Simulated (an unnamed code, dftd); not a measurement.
System: N₂H₄, charge 0, singlet. N2H4 (SMILES NN).
B3LYP-D3(BJ)/def2-TZVP minimum from the unnamed code:
```
N
H 1 1.0116
H 1 1.0154 2 108.30
N 1 1.4300 2 107.93 3 122.00
H 4 1.0116 1 107.93 2 150.52
H 4 1.0154 5 108.30 1 -122.00
```

Quantity: enthalpy of formation at 298 K (by atomisation, with harmonic B3LYP-D3(BJ) thermal terms and the atoms' measured values of the G2/97 table; no spin-orbit terms), in kcal/mol. UHF or UKS for unpaired electrons; spin-orbit terms are left out. Correlated methods leave the cores frozen. Rows without X2C or -DK are non-relativistic. CBS(X,Y): correlation extrapolated as X^-3, Hartree-Fock from the larger set (Q,5: extrapolated as (X+1)exp(-9√X)). A bracket is a step between two methods taken in the basis named. The functionals are non-relativistic, so their misses hold any scalar relativity. Double hybrids freeze cores in their MP2 part. '+ core + X2C': CCSD(T) terms for core correlation (cc-pwCVTZ) and scalar relativity (cc-pVTZ-DK). Where a partner has so few electrons that a lower coupled-cluster level is exact, that level stands in.

Measured: 22.8 kcal/mol, 95.5 kJ/mol (Active Thermochemical Tables 1.112 (ions: stationary electron), as tabulated in the package chemicals).

| level | program | enthalpy of formation at 298 K (kcal/mol) | error against that value |
|---|---|---|---|
| B3LYP-D4/def2-TZVPD | unnamed code + dftd4 | 17.9 | -4.9 |
| PBE0/def2-TZVPD | unnamed code | 25.1 | 2.3 |
| B2PLYP/def2-TZVPD | unnamed code | 28.7 | 5.9 |
| B2GP-PLYP-D4/def2-TZVPD | unnamed code + dftd4 | 32.7 | 9.9 |
| CCSDT(Q)/cc-pVDZ | unnamed code | 74.7 | 51.9 |
| CCSD(T)/CBS(cc-pVQZ,cc-pV5Z) + [CCSDT(Q) - CCSD(T)]/cc-pVTZ + core + X2C | unnamed code | 23.2 | 0.4 |
